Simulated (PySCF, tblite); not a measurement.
fluoroform and water

A gas-phase complex of fluoroform and water; neutral, singlet. The structure comes from a short search (6 tight-binding starts) and was optimised by PBE0-D3(BJ)/def2-SVPD; another way of binding may lie lower.

This structure isn't a minimum: the optimisation stopped short of the minimum along a soft mode, which is imaginary here (19i cm⁻¹ by PBE0-D3(BJ)/def2-SVPD), and forces of up to 0.012 eV/Å are left. All values below rest on it.

```
part        name  SMILES  atoms  charge  multiplicity
   1  fluoroform  FC(F)F    1–5       0             1
   2       water       O    6–8       0             1
```

```xyz
8

F     1.103    0.211   -0.935
C    -0.022    0.065   -0.229
F    -1.045   -0.001   -1.086
F    -0.184    1.154    0.528
H     0.027   -0.839    0.392
O     0.434   -2.638    1.513
H    -0.087   -3.077    2.190
H     1.204   -3.195    1.374
```
Atoms count from 1 in this order.

Contacts between parts, classed by geometry: H5···O6 2.158 Å (C–H hydrogen bond, 171°).

Interaction energies are complex less parts, with the parts frozen as they stand in it; counterpoise-corrected, in kcal/mol (PySCF). The CCSD(T) estimate is Hartree-Fock/aug-cc-pVQZ, plus the MP2 correlation part extrapolated as X⁻³ from aug-cc-pVTZ and aug-cc-pVQZ, plus CCSD(T) less MP2 in aug-cc-pVDZ; noble-gas cores are frozen. It isn't the exact limit.

Q: Give the interaction energy at each level run.

A: 
```json
{"level": "Hartree-Fock/aug-cc-pVQZ", "interaction": "-2.70", "superposition error removed": "-"}
{"level": "wB97M-D3(BJ)/def2-TZVPD", "interaction": "-3.26", "superposition error removed": "-0.09"}
{"level": "PBE0-D3(BJ)/def2-TZVPD", "interaction": "-3.49", "superposition error removed": "-0.10"}
{"level": "MP2/aug-cc-pVQZ", "interaction": "-3.38", "superposition error removed": "-0.22"}
{"level": "CCSD(T), estimated basis limit", "interaction": "-3.51", "superposition error removed": "-"}
```

Q: What holds them together? Decompose the wB97M-D3(BJ)/def2-TZVPD energy: frozen parts, their antisymmetrised product, then relaxation.

A: electrostatic -5.3, Pauli repulsion +4.0, orbital relaxation -1.6, dispersion correction -0.6 kcal/mol, which sum to the value before the counterpoise correction; the Pauli term holds the exchange-correlation of the frozen density too. Of the attraction, 71 % is electrostatic, 21 % is orbital relaxation, 8 % is dispersion correction.

The parts were also relaxed and run alone, at the levels used for the complex: vibrations by PBE0-D3(BJ)/def2-SVPD; shieldings by PBE0/pcSseg-2; core levels by delta-SCF with SCAN, pcX-2 on the ionised atom and pcseg-1 elsewhere, spin-free X2C.

Q: How do these values change when the complex forms?

A: 
```
                              property   alone  in the complex  change
                        C2–H5 bond (Å)   1.099           1.098  -0.001
stretch carried by H5 (cm⁻¹, harmonic)    3154            3176     +23
       its infrared intensity (km/mol)      26               9        
                 shielding of H5 (ppm)   24.94           23.62   -1.32
                 shielding of O6 (ppm)   328.9           324.1    -4.7
                 shielding of C2 (ppm)    57.6            56.3    -1.3
                 F1 1s core level (eV)  694.55          693.92   -0.63
                 C2 1s core level (eV)  299.04          298.19   -0.85
                 O6 1s core level (eV)  539.76          540.31   +0.55
```

Run times: 7 timed runs behind this (inputs of 8 atoms) took 2.3 s to 5 min of wall time each (median 12 s), on one thread of AMD EPYC 9R45. For example: PBE0/pcSseg-2 NMR shielding in PySCF, 12 s. The hosts were shared with other jobs.
